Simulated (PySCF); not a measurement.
# SiH2F (SMILES F[SiH2]): UCISD/STO-3G

What is the energy change on altering one bond length of SiH2F at UCISD/STO-3G? 

The results are computed with PySCF 2.14.0.

8 further runs of the same task are left out: 8 set aside as unsound or not needed.

## Step 1: The molecule

SiH2F: 4 atoms, total charge 0, spin state doublet. SMILES: `F[SiH2]`. The shape is that of a GFN2-xTB optimisation.

Bond lengths: F1–Si2 1.621 Å, Si2–H3 1.448 Å, Si2–H4 1.448 Å. Angles: F1–Si2–H3 104.7°, F1–Si2–H4 104.7°, H3–Si2–H4 120.2°.

## Step 2: The energy at UCISD/STO-3G

geometry.xyz

```xyz
4

F      1.205590     0.647540    -0.425510
Si    -0.122150    -0.264920    -0.246870
H     -1.219930     0.678520    -0.261640
H      0.136490    -1.061140     0.934020
```

run.py

```python
# F[SiH2]
from pyscf import gto, scf, ci

molecule = gto.Mole()
molecule.atom = 'geometry.xyz'
molecule.basis = 'sto-3g'
molecule.verbose = 3
molecule.max_memory = 1860
molecule.spin = 1
molecule.build()

mf = scf.UHF(molecule)
mf.conv_tol = 1e-10
mf.kernel()
if not mf.converged:
    mf = mf.newton().run(mf.mo_coeff, mf.mo_occ)

cisd = ci.CISD(mf, frozen=6)
cisd.kernel()
energy = cisd.e_tot
print('E = %.10f Eh' % energy)
```

Launch:

```
$ OMP_NUM_THREADS=1 python run.py
```

The program printed:

```text
converged SCF energy = -384.750053222032  <S^2> = 0.75164274  2S+1 = 2.0016421
E(UCISD) = -384.8131126108743  E_corr = -0.06305938884247414
E = -384.8131126109 Eh
```

It took 0.72 s on 1 thread of Arm Neoverse V2, shared host; peak memory 0.1 GiB.

## Step 3: The distorted shape, same level

input.py

```python
from pyscf import gto, ci

molecule = gto.M(
    atom='''
F      4.767607    -0.915710    -0.770604
Si     2.258542    -2.640010    -0.433023
H     -2.305334     1.282217    -0.494428
H      2.747301    -4.144647     1.798536
''',
    unit='bohr',
    verbose=3,
    basis='sto-3g',
    spin=1,
    max_memory=1860,
    charge=0,
)

calc0 = molecule.UHF()
calc0.conv_tol = 1e-10
calc0.kernel()
if not calc0.converged:
    calc0 = calc0.newton().run(calc0.mo_coeff, calc0.mo_occ)

cisd = ci.CISD(calc0, frozen=6)
cisd.kernel()
e_final = cisd.e_tot
print('E = %.10f Eh' % e_final)
```

Launch:

```
$ OMP_NUM_THREADS=1 python input.py
```

The program printed:

```text
converged SCF energy = -384.6311918807  <S^2> = 0.81450554  2S+1 = 2.0634976
E(UCISD) = -384.6973295674597  E_corr = -0.06613768676005383
E = -384.6973295675 Eh
```

It took 0.82 s on 1 thread of Arm Neoverse V2, shared host; peak memory 0.12 GiB.

## Step 4: Outcome

At UCISD/STO-3G, 6 core orbitals frozen:

| quantity | value |
| --- | --- |
| first shape: total energy | -384.81311 Eh |
| first shape: dipole moment (Hartree–Fock density) | 1.53 D |
| first shape: HOMO energy (Hartree–Fock orbitals) (highest over α and β) | -6.36 eV |
| first shape: LUMO energy (Hartree–Fock orbitals) (lowest over α and β) | 6.27 eV |
| first shape: correlation energy (6 core orbitals frozen) | -63.1 mEh |
| first shape: ⟨S²⟩ of the reference determinant | 0.752 |
| distorted shape: total energy | -384.69733 Eh |
| distorted shape: dipole moment (Hartree–Fock density) | 0.62 D |
| distorted shape: HOMO energy (Hartree–Fock orbitals) (highest over α and β) | -6.03 eV |
| distorted shape: LUMO energy (Hartree–Fock orbitals) (lowest over α and β) | 6.32 eV |
| distorted shape: correlation energy (6 core orbitals frozen) | -66.1 mEh |
| distorted shape: ⟨S²⟩ of the reference determinant | 0.815 |
| energy change with the Si2–H3 bond stretched from 1.448 to 3.185 Å | 3.151 eV |

**Reading.** With the Si2–H3 bond stretched from 1.448 to 3.185 Å the energy rises by 3.15 eV (304 kJ/mol). The first shape isn't relaxed at this level, so the change isn't measured from a minimum. The minimal basis adds a large error of its own. Mulliken charges (distorted shape) of the mean-field density run from -0.33 on F1 to +0.57 on Si2; they depend strongly on the basis.
